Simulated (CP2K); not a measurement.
**HCl (hydrogen chloride): a chain of runs**

Aim: energy and gradient (HF/def2-SVP), then energy and forces, then energy and forces, then energy and forces, then energy and forces of HCl (hydrogen chloride). The setting varied is the starting guess. 

Program for the calculation: CP2K 2026.2.

## (1) The structure to begin with

HCl has 2 atoms, charge 0, and is taken as a singlet. SMILES: `Cl`. The coordinates come from a PBE0-D4/def2-TZVP relaxation.

Bond lengths: Cl1–H2 1.279 Å.

## (2) Energy and gradient at HF/def2-SVP (run 1)

Contents of molecule.xyz:

```xyz
2

Cl     0.546000    -0.178500     0.280800
H     -0.546000     0.178500    -0.280800
```

Contents of job.inp:

```
&GLOBAL
    PROJECT_NAME job
    RUN_TYPE ENERGY_FORCE
    PRINT_LEVEL MEDIUM
&END
&FORCE_EVAL
    METHOD QUICKSTEP
    &DFT
        BASIS_SET_FILE_NAME ./def2_svp.basis
        POTENTIAL_FILE_NAME POTENTIAL
        CHARGE 0
        MULTIPLICITY 1
        &QS
            METHOD GAPW
            EPS_DEFAULT 1.0E-10
        &END
        &MGRID
            CUTOFF 280
            REL_CUTOFF 50
            NGRIDS 4
        &END
        &POISSON
            PERIODIC NONE
            POISSON_SOLVER WAVELET
        &END
        &SCF
            SCF_GUESS ATOMIC
            EPS_SCF 1.0E-06
            MAX_SCF 80
            ADDED_MOS 3
            &DIAGONALIZATION
                ALGORITHM STANDARD
            &END
            &MIXING
                METHOD DIRECT_P_MIXING
                ALPHA 0.4
            &END
        &END
        &XC
            &XC_FUNCTIONAL NONE
            &END
            &HF
                FRACTION 1
                &SCREENING
                    EPS_SCHWARZ 1.0E-09
                    SCREEN_ON_INITIAL_P F
                &END
                &INTERACTION_POTENTIAL
                    POTENTIAL_TYPE COULOMB
                &END
                &MEMORY
                    MAX_MEMORY 1050
                &END
            &END
        &END
        &PRINT
            &MOMENTS
                PERIODIC F
                REFERENCE COM
                MAX_MOMENT 1
            &END
            &MO ON
                ENERGIES T
                OCCUPATION_NUMBERS T
                NDIGITS 6
                &EACH
                    QS_SCF 0
                &END
                ADD_LAST NUMERIC
            &END
            &HIRSHFELD OFF
            &END
        &END
    &END
    &SUBSYS
        &CELL
            ABC [angstrom] 8.1 8.1 8.1
            PERIODIC NONE
        &END
        &TOPOLOGY
            COORD_FILE_NAME molecule.xyz
            COORD_FILE_FORMAT XYZ
            &CENTER_COORDINATES
            &END
        &END
        &KIND Cl
            BASIS_SET def2-SVP
            POTENTIAL ALL
        &END
        &KIND H
            BASIS_SET def2-SVP
            POTENTIAL ALL
        &END
    &END
    &PRINT
        &FORCES ON
        &END
    &END
&END
```

Command:

```
OMP_NUM_THREADS=1 cp2k.psmp -i job.inp -o job.out
```

Output:

```text
CP2K| version string:                                       CP2K version 2026.2
[...]
 GLOBAL| Method name                                                        CP2K
[...]
 GLOBAL| Run type                                                   ENERGY_FORCE
[...]
 DFT| Spin restricted Kohn-Sham (RKS) calculation                            RKS
 DFT| Multiplicity                                                             1
[...]
 DFT| Charge                                                                   0
[...]
 QS| Method:                                                                GAPW
[...]
 QS| Density cutoff [a.u.]:                                                140.0
[...]
 QS| Relative density cutoff [a.u.]:                                        25.0
[...]
                             - Atoms:                                          2
[...]
                             - Spherical basis functions:                     23
[...]
 Number of electrons:                                                         18
[...]
     1 P_Mix/Diag. 0.40E+00    0.8     0.30404820      -459.9105043765 -4.60E+02
[...]
    12 DIIS/Diag.  0.34E-06    0.3     0.00000046      -459.9383125987 -4.32E-12
  *** SCF run converged in    12 steps ***
[...]
  Overlap energy of the core charge distribution:               0.00000082633930
  Self energy of the core charge distribution:               -200.25290035557865
  Core Hamiltonian energy:                                   -265.08215832392460
  Hartree energy:                                              49.63574733614511
  Exchange-correlation energy:                                  0.00000000000000
  Hartree-Fock Exchange energy:                               -27.90708853502078
[...]
 ENERGY| Total FORCE_EVAL ( QS ) energy [hartree]           -459.938312598688412
[...]
```

Wall time 5.4 s (1 thread of Intel Xeon Platinum 8488C (Sapphire Rapids), shared host); peak memory 0.37 GiB.

## (3) Energy and gradient at HF/def2-SVP (run 2)

molecule.xyz is that of step 2.

Contents of gas.inp:

```
&global
 project_name gas
 run_type ENERGY_FORCE
 print_level MEDIUM
&end global
&force_eval
 method QUICKSTEP
 &dft
  basis_set_file_name ./def2_svp.basis
  potential_file_name POTENTIAL
  charge 0
  multiplicity 1
  &qs
   method GAPW
   eps_default 1.0E-10
  &end qs
  &mgrid
   cutoff 280
   rel_cutoff 50
   ngrids 4
  &end mgrid
  &poisson
   periodic NONE
   poisson_solver WAVELET
  &end poisson
  &scf
   scf_guess CORE
   eps_scf 1.0E-06
   max_scf 80
   added_mos 3
   &diagonalization
    algorithm STANDARD
   &end diagonalization
   &mixing
    method DIRECT_P_MIXING
    alpha 0.4
   &end mixing
  &end scf
  &xc
   &xc_functional NONE
   &end xc_functional
   &hf
    fraction 1
    &screening
     eps_schwarz 1.0E-09
     screen_on_initial_p F
    &end screening
    &interaction_potential
     potential_type COULOMB
    &end interaction_potential
    &memory
     max_memory 1050
    &end memory
   &end hf
  &end xc
  &print
   &moments
    periodic F
    reference COM
    max_moment 1
   &end moments
   &mo ON
    energies T
    occupation_numbers T
    ndigits 6
    &each
     qs_scf 0
    &end each
    add_last NUMERIC
   &end mo
   &hirshfeld OFF
   &end hirshfeld
  &end print
 &end dft
 &subsys
  &cell
   abc [angstrom] 8.1 8.1 8.1
   periodic NONE
  &end cell
  &topology
   coord_file_name molecule.xyz
   coord_file_format XYZ
   &center_coordinates
   &end center_coordinates
  &end topology
  &kind Cl
   basis_set def2-SVP
   potential ALL
  &end kind
  &kind H
   basis_set def2-SVP
   potential ALL
  &end kind
 &end subsys
 &print
  &forces ON
  &end forces
 &end print
&end force_eval
```

Command:

```
OMP_NUM_THREADS=1 cp2k.psmp -i gas.inp -o gas.out
```

Output:

```text
CP2K| version string:                                       CP2K version 2026.2
[...]
 GLOBAL| Method name                                                        CP2K
[...]
 GLOBAL| Run type                                                   ENERGY_FORCE
[...]
 DFT| Spin restricted Kohn-Sham (RKS) calculation                            RKS
 DFT| Multiplicity                                                             1
[...]
 DFT| Charge                                                                   0
[...]
 QS| Method:                                                                GAPW
[...]
 QS| Density cutoff [a.u.]:                                                140.0
[...]
 QS| Relative density cutoff [a.u.]:                                        25.0
[...]
                             - Atoms:                                          2
[...]
                             - Spherical basis functions:                     23
[...]
 Number of electrons:                                                         18
[...]
     1 P_Mix/Diag. 0.40E+00    0.9     6.36837864      -455.1724166967 -4.55E+02
[...]
    16 DIIS/Diag.  0.92E-06    0.2     0.00000075      -459.9383125987 -1.06E-11
  *** SCF run converged in    16 steps ***
[...]
  Overlap energy of the core charge distribution:               0.00000082633930
  Self energy of the core charge distribution:               -200.25290035557865
  Core Hamiltonian energy:                                   -265.08215743582412
  Hartree energy:                                              49.63574582702044
  Exchange-correlation energy:                                  0.00000000000000
  Hartree-Fock Exchange energy:                               -27.90708885477203
[...]
 ENERGY| Total FORCE_EVAL ( QS ) energy [hartree]           -459.938312598688412
[...]
```

Wall time 6.3 s (1 thread of Intel Xeon Platinum 8488C (Sapphire Rapids), shared host); peak memory 0.37 GiB.

## (4) Energy and forces at HF/def2-SVP (run 3)

molecule.xyz is that of step 3.

Contents of molecule.inp:

```
&GLOBAL
  PROJECT_NAME molecule
  RUN_TYPE ENERGY_FORCE
  PRINT_LEVEL MEDIUM
&END GLOBAL

&FORCE_EVAL
  METHOD QS
  &DFT
    BASIS_SET_FILE_NAME ./def2_svp.basis
    POTENTIAL_FILE_NAME POTENTIAL
    &QS
      METHOD GAPW
      EPS_DEFAULT 1.0E-10
    &END QS
    &MGRID
      CUTOFF 280
      REL_CUTOFF 50
      NGRIDS 4
    &END MGRID
    &POISSON
      PERIODIC NONE
      POISSON_SOLVER WAVELET
    &END POISSON
    &SCF
      SCF_GUESS RANDOM
      EPS_SCF 1.0E-06
      MAX_SCF 80
      ADDED_MOS 3
      &DIAGONALIZATION
        ALGORITHM STANDARD
      &END DIAGONALIZATION
      &MIXING
        METHOD DIRECT_P_MIXING
        ALPHA 0.4
      &END MIXING
    &END SCF
    &XC
      &XC_FUNCTIONAL NONE
      &END XC_FUNCTIONAL
      &HF
        FRACTION 1
        &SCREENING
          EPS_SCHWARZ 1.0E-09
        &END SCREENING
        &MEMORY
          MAX_MEMORY 1050
        &END MEMORY
      &END HF
    &END XC
    &PRINT
      &MOMENTS
        PERIODIC F
        REFERENCE COM
        MAX_MOMENT 1
      &END MOMENTS
      &MO ON
        ENERGIES T
        OCCUPATION_NUMBERS T
        NDIGITS 6
        &EACH
          QS_SCF 0
        &END EACH
        ADD_LAST NUMERIC
      &END MO
      &HIRSHFELD OFF
      &END HIRSHFELD
    &END PRINT
  &END DFT
  &SUBSYS
    &CELL
      ABC 8.1 8.1 8.1
      PERIODIC NONE
    &END CELL
    &TOPOLOGY
      COORD_FILE_NAME molecule.xyz
      COORD_FILE_FORMAT XYZ
      &CENTER_COORDINATES
      &END CENTER_COORDINATES
    &END TOPOLOGY
    &KIND Cl
      BASIS_SET def2-SVP
      POTENTIAL ALL
    &END KIND
    &KIND H
      BASIS_SET def2-SVP
      POTENTIAL ALL
    &END KIND
  &END SUBSYS
  &PRINT
    &FORCES ON
    &END FORCES
  &END PRINT
&END FORCE_EVAL
```

Command:

```
OMP_NUM_THREADS=1 cp2k.psmp molecule.inp > molecule.out
```

Output:

```text
CP2K| version string:                                       CP2K version 2026.2
[...]
 GLOBAL| Method name                                                        CP2K
[...]
 GLOBAL| Run type                                                   ENERGY_FORCE
[...]
 DFT| Spin restricted Kohn-Sham (RKS) calculation                            RKS
 DFT| Multiplicity                                                             1
[...]
 DFT| Charge                                                                   0
[...]
 QS| Method:                                                                GAPW
[...]
 QS| Density cutoff [a.u.]:                                                140.0
[...]
 QS| Relative density cutoff [a.u.]:                                        25.0
[...]
                             - Atoms:                                          2
[...]
                             - Spherical basis functions:                     23
[...]
 Number of electrons:                                                         18
[...]
     1 P_Mix/Diag. 0.40E+00    0.8     3.85916461      -274.6163784622 -2.75E+02
[...]
    19 DIIS/Diag.  0.51E-06    0.2     0.00000058      -459.9383125987 -9.44E-12
  *** SCF run converged in    19 steps ***
[...]
  Overlap energy of the core charge distribution:               0.00000082633930
  Self energy of the core charge distribution:               -200.25290035557865
  Core Hamiltonian energy:                                   -265.08215773847519
  Hartree energy:                                              49.63574653900033
  Exchange-correlation energy:                                  0.00000000000000
  Hartree-Fock Exchange energy:                               -27.90708871618926
[...]
 ENERGY| Total FORCE_EVAL ( QS ) energy [hartree]           -459.938312598688242
[...]
```

Run time: 6 s. Hardware: 1 thread of Intel Xeon Platinum 8488C (Sapphire Rapids), shared host; peak memory 0.37 GiB.

Run 4 isn't shown in full; the table further down has it.

## (5) Energy and forces at HF/def2-SVP (run 5)

molecule.xyz is that of step 4.

Contents of calc.inp:

```
&GLOBAL
  PROJECT calc
  RUN_TYPE ENERGY_FORCE
  PRINT_LEVEL MEDIUM
&END GLOBAL

&FORCE_EVAL
  METHOD Quickstep
  &DFT
    BASIS_SET_FILE_NAME ./def2_svp.basis
    POTENTIAL_FILE_NAME POTENTIAL
    &QS
      METHOD GAPW
      EPS_DEFAULT 1.0E-10
    &END QS
    # plane-wave cutoff in Ry
    &MGRID
      CUTOFF 280
      REL_CUTOFF 50
      NGRIDS 4
    &END MGRID
    &POISSON
      PERIODIC NONE
      POISSON_SOLVER WAVELET
    &END POISSON
    # SCF settings
    &SCF
      SCF_GUESS EHT
      EPS_SCF 1.0E-06
      MAX_SCF 80
      ADDED_MOS 3
      &DIAGONALIZATION
        ALGORITHM STANDARD
      &END DIAGONALIZATION
      &MIXING
        METHOD DIRECT_P_MIXING
        ALPHA 0.4
      &END MIXING
    &END SCF
    &XC
      &XC_FUNCTIONAL NONE
      &END XC_FUNCTIONAL
      &HF
        FRACTION 1
        &SCREENING
          EPS_SCHWARZ 1.0E-09
        &END SCREENING
        &MEMORY
          MAX_MEMORY 1050
        &END MEMORY
      &END HF
    &END XC
    # extra output
    &PRINT
      &MOMENTS
        PERIODIC F
        REFERENCE COM
        MAX_MOMENT 1
      &END MOMENTS
      &MO ON
        ENERGIES T
        OCCUPATION_NUMBERS T
        NDIGITS 6
        &EACH
          QS_SCF 0
        &END EACH
        ADD_LAST NUMERIC
      &END MO
      &HIRSHFELD OFF
      &END HIRSHFELD
    &END PRINT
  &END DFT
  # atoms, cell and kinds
  &SUBSYS
    &CELL
      ABC 8.1 8.1 8.1
      PERIODIC NONE
    &END CELL
    &TOPOLOGY
      COORD_FILE_NAME molecule.xyz
      COORD_FILE_FORMAT XYZ
      &CENTER_COORDINATES
      &END CENTER_COORDINATES
    &END TOPOLOGY
    &KIND Cl
      BASIS_SET def2-SVP
      POTENTIAL ALL
    &END KIND
    &KIND H
      BASIS_SET def2-SVP
      POTENTIAL ALL
    &END KIND
  &END SUBSYS
  # extra output
  &PRINT
    &FORCES ON
    &END FORCES
  &END PRINT
&END FORCE_EVAL
```

Command:

```
OMP_NUM_THREADS=1 cp2k.psmp calc.inp > calc.out
```

Output:

```text
CP2K| version string:                                       CP2K version 2026.2
 CP2K| Input file name                                                  calc.inp

[... 200 lines left out ...]
 *** WARNING in qs_eht_guess.F:139 :: EHT has different number of ***
[... 13 lines left out ...]
 ===== Routine Calling Stack =====

            7 calculate_eht_guess
            6 calculate_first_density_matrix
            5 scf_env_initial_rho_setup
            4 init_scf_run
            3 qs_energies
            2 qs_forces
            1 CP2K
```

Run time: 1.2 s. Hardware: 1 thread of Intel Xeon Platinum 8488C (Sapphire Rapids), shared host; peak memory 0.26 GiB.

The program broke off before the end.

## (6) All runs side by side

```tsv
run	starting guess	energy (Eh)	dipole moment (D)	HOMO energy (eV)	LUMO energy (eV)	wall time
1	atomic	-459.938313	1.41	-12.65	4.41	5.4 s
2	core	-459.938313	1.41	-12.65	4.41	6.3 s
3	random	-459.938313	1.41	-12.65	4.41	6 s
4	mopac	-459.938313	1.41	-12.65	4.41	6 s
5	eht	refused	–	–	–	1.2 s
```

## (7) Outcome

```
                                    quantity          value
            run 4, HF/def2-SVP: total energy  -459.93831 Eh
           run 4, HF/def2-SVP: dipole moment         1.41 D
             run 4, HF/def2-SVP: HOMO energy      -12.65 eV
             run 4, HF/def2-SVP: LUMO energy        4.41 eV
           run 4, HF/def2-SVP: HOMO–LUMO gap       17.06 eV
run 4, HF/def2-SVP: largest force on an atom     0.265 eV/Å
```

**Reading.** All runs together took 25 s, the longest 6.3 s. 1 of the 5 runs did not end normally.
